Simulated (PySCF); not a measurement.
**HBS (hydrogen boron sulfide) at 6 levels**

Wanted: a comparison of 6 runs (HF/STO-3G, HF/3-21G, B3LYP/6-31G*, B2PLYP/def2-TZVPPD, wB97M-V/def2-TZVPPD, SCS-MP2/def2-TZVPPD) of HBS (hydrogen boron sulfide). The job is set up through a Python script.

The calculation is run with PySCF 2.14.0.

1 further run of the same task is left out (set aside as unsound or not needed). Runs told in other sessions of the task aren't counted.

## Step 1: The structure to begin with

The species is HBS (3 atoms), meant as a singlet with charge 0. SMILES: `B=S`. Geometry: relaxed at GFN2-xTB.

Bond lengths: B1–S2 1.592 Å, B1–H3 1.144 Å. Angles: S2–B1–H3 179.9°.

## Step 2: The energy at HF/STO-3G (run 1)

Input file run.py:

```python
# hydrogen boron sulfide
from pyscf import gto, scf

mol = gto.M(
    atom='''
B       -0.041030      -0.016100       0.142540
S        0.395320       0.146510      -1.379660
H       -0.354300      -0.130410       1.237110
''',
    spin=0,
    max_memory=1860,
    basis='sto-3g',
    verbose=3,
)

myscf = scf.RHF(mol)
myscf.conv_tol = 1e-10
myscf.kernel()
if not myscf.converged:
    myscf = myscf.newton().run(myscf.mo_coeff, myscf.mo_occ)

e_final = myscf.e_tot
print(f'total energy: {e_final:.8f} hartree')
```

On the command line:

```console
$ OMP_NUM_THREADS=1 python run.py
```

Log:

```text
converged SCF energy = -418.121282919439
total energy: -418.12128292 hartree
```

Wall time 0.58 s (1 thread of Arm Neoverse V1, shared host); peak memory 0.099 GiB.

## Step 3: A single-point energy at HF/3-21G (run 2)

Input file input.py:

```python
from pyscf import gto

mol = gto.M(
    atom=[
    ('B', (-0.041030, -0.016100, 0.142540)),
    ('S', (0.395320, 0.146510, -1.379660)),
    ('H', (-0.354300, -0.130410, 1.237110)),
],
    max_memory=1860,
    basis='3-21g',
    verbose=4,
    spin=0,
)

mf = mol.RHF()
mf.conv_tol = 1e-10
mf.kernel()
if not mf.converged:
    mf = mf.newton().run(mf.mo_coeff, mf.mo_occ)

e_final = mf.e_tot
print(f'total energy: {e_final:.8f} hartree')
```

On the command line:

```console
$ OMP_NUM_THREADS=1 python input.py
```

Log:

```text
PySCF version 2.14.0

[INPUT] num. atoms = 3
[INPUT] num. electrons = 22
[INPUT] charge = 0
[INPUT] spin (= nelec alpha-beta = 2S) = 0
[INPUT] symmetry False subgroup None
[INPUT] Mole.unit = angstrom
[INPUT] Symbol           X                Y                Z      unit          X                Y                Z       unit  Magmom
[INPUT]  1 B     -0.041030000000  -0.016100000000   0.142540000000 AA   -0.077535462891  -0.030424590605   0.269361561796 Bohr   0.0
[INPUT]  2 S      0.395320000000   0.146510000000  -1.379660000000 AA    0.747046531563   0.276863774510  -2.607179545017 Bohr   0.0
[INPUT]  3 H     -0.354300000000  -0.130410000000   1.237110000000 AA   -0.669529965933  -0.246439183905   2.337799085961 Bohr   0.0

nuclear repulsion = 32.0014586742696
number of shells = 14
number of NR pGTOs = 45
number of NR cGTOs = 24
basis = 3-21g
ecp = {}

******** <class 'pyscf.scf.hf.RHF'> ********
method = RHF
initial guess = minao
damping factor = 0
level_shift factor = 0
DIIS = <class 'pyscf.scf.diis.CDIIS'>
diis_start_cycle = 1
diis_space = 8
diis_damp = 0
SCF conv_tol = 1e-10
SCF conv_tol_grad = None
SCF max_cycles = 50
direct_scf = True
direct_scf_tol = 1e-13
Set gradient conv threshold to 1e-05
Initial guess from minao.
init E= -420.574730510622
  HOMO = -0.361683775077635  LUMO = 0.0492107217550279  gap/eV = 11.18101
cycle= 1 E= -420.634050589616  delta_E= -0.0593  |g|= 0.374  |ddm|= 1.78
  HOMO = -0.389800029971192  LUMO = 0.0503940782070054  gap/eV = 11.97829
cycle= 2 E= -420.670549888194  delta_E= -0.0365  |g|= 0.286  |ddm|= 1.07
  HOMO = -0.413428683798843  LUMO = 0.0829208213209675  gap/eV = 13.50636
cycle= 3 E= -420.696463071439  delta_E= -0.0259  |g|= 0.0267  |ddm|= 0.407
  HOMO = -0.410646974975802  LUMO = 0.0906531962909034  gap/eV = 13.64107
cycle= 4 E= -420.696906541903  delta_E= -0.000443  |g|= 0.00409  |ddm|= 0.0701
  HOMO = -0.412015771623831  LUMO = 0.0884971306578257  gap/eV = 13.61965
cycle= 5 E= -420.696918324069  delta_E= -1.18e-05  |g|= 0.0013  |ddm|= 0.0167
  HOMO = -0.411815631852913  LUMO = 0.0885525155478409  gap/eV = 13.61571
cycle= 6 E= -420.696919654458  delta_E= -1.33e-06  |g|= 0.000398  |ddm|= 0.00774
  HOMO = -0.411880642739219  LUMO = 0.0886182198099571  gap/eV = 13.61927
cycle= 7 E= -420.696919754573  delta_E= -1e-07  |g|= 3.3e-05  |ddm|= 0.00231
  HOMO = -0.411874397801583  LUMO = 0.0886118241285087  gap/eV = 13.61892
cycle= 8 E= -420.69691975514  delta_E= -5.67e-10  |g|= 6.33e-06  |ddm|= 7.2e-05
  HOMO = -0.411876260122858  LUMO = 0.0886135989414617  gap/eV = 13.61902
cycle= 9 E= -420.696919755164  delta_E= -2.46e-11  |g|= 4.67e-07  |ddm|= 3.54e-05
  HOMO = -0.411876389234365  LUMO = 0.0886136253008843  gap/eV = 13.61903
Extra cycle  E= -420.696919755164  delta_E= 1.14e-13  |g|= 1.62e-07  |ddm|= 2.93e-06
converged SCF energy = -420.696919755164
total energy: -420.69691976 hartree
```

It took 0.72 s on 1 thread of Arm Neoverse V1, shared host; peak memory 0.12 GiB.

Runs 3 to 5 aren't shown in full; the table further down has their settings and results.

## Step 4: A single-point energy at SCS-MP2/def2-TZVPPD (run 6)

Input file run.py:

```python
from pyscf import gto, mp

molecule = gto.Mole()
molecule.atom = 'B -0.041030 -0.016100 0.142540; S 0.395320 0.146510 -1.379660; H -0.354300 -0.130410 1.237110'
molecule.charge = 0
molecule.verbose = 3
molecule.spin = 0
molecule.basis = 'def2-tzvppd'
molecule.max_memory = 1860
molecule.build()

mf = molecule.RHF()
mf.conv_tol = 1e-10
mf.kernel()
if not mf.converged:
    mf = mf.newton().run(mf.mo_coeff, mf.mo_occ)

pt = mp.MP2(mf, frozen=6).run()
etot = mf.e_tot + 1.2 * pt.e_corr_os + pt.e_corr_ss / 3
print('E(%s) = %.9f' % ('SCS-MP2', etot))
```

On the command line:

```console
$ OMP_NUM_THREADS=1 python run.py
```

Log:

```text
converged SCF energy = -422.830266907458
E(RMP2) = -423.093276725353  E_corr = -0.263009817895456
E(SCS-RMP2) = -423.093520816729  E_corr = -0.263253909271319
E(SCS-MP2) = -423.093520817
```

Wall time 2.5 s (1 thread of Arm Neoverse V1, shared host); peak memory 0.25 GiB.

## Step 5: Overview of the runs

```
run                               level  integration grid  frozen core orbitals  energy (Eh)  dipole moment (D) of the reference  HOMO energy (eV)  LUMO energy (eV)  wall time
  1                           HF/STO-3G                 –                     –  -418.121283                                0.97             -7.96              7.83     0.58 s
  2                            HF/3-21G                 –                     –  -420.696920                                2.40            -11.21              2.41     0.72 s
  3  B3LYP/6-31G* (spherical functions)                 5                     –  -423.649825                                1.54             -8.17             -1.07      2.5 s
  4                  B2PLYP/def2-TZVPPD                 5                     6  -423.521112                                1.64             -9.40              0.03      8.7 s
  5                 wB97M-V/def2-TZVPPD                 5                     –  -423.636509                                1.44            -10.70              0.62       34 s
  6                 SCS-MP2/def2-TZVPPD                 –                     6  -423.093521                                1.98            -10.98              1.11      2.5 s
```

## Step 6: Summary of results

| quantity | value |
| --- | --- |
| run 6: total energy | -423.09352 Eh |
| run 6: dipole moment (Hartree–Fock density) | 1.98 D |
| run 6: HOMO energy (Hartree–Fock orbitals) | -10.98 eV |
| run 6: LUMO energy (Hartree–Fock orbitals) | 1.11 eV |
| run 6: HOMO–LUMO gap (Hartree–Fock orbitals) | 12.08 eV |
| run 6: correlation energy (6 core orbitals frozen) | -263.3 mEh |

What this shows: Over runs 1, 2, 3, 4, 5 the dipole moment (its size) runs from 0.97 D (HF/STO-3G) to 2.40 D (HF/3-21G). Over runs 1, 2, 3, 4, 5 the HOMO–LUMO gap runs from 7.10 eV (B3LYP/6-31G*) to 15.78 eV (HF/STO-3G). The two ends differ in method and basis. Totals of different functionals can't be ranked against each other. In run 1 the basis is minimal, so the values are rough. All runs together took 49 s, the longest 34 s.
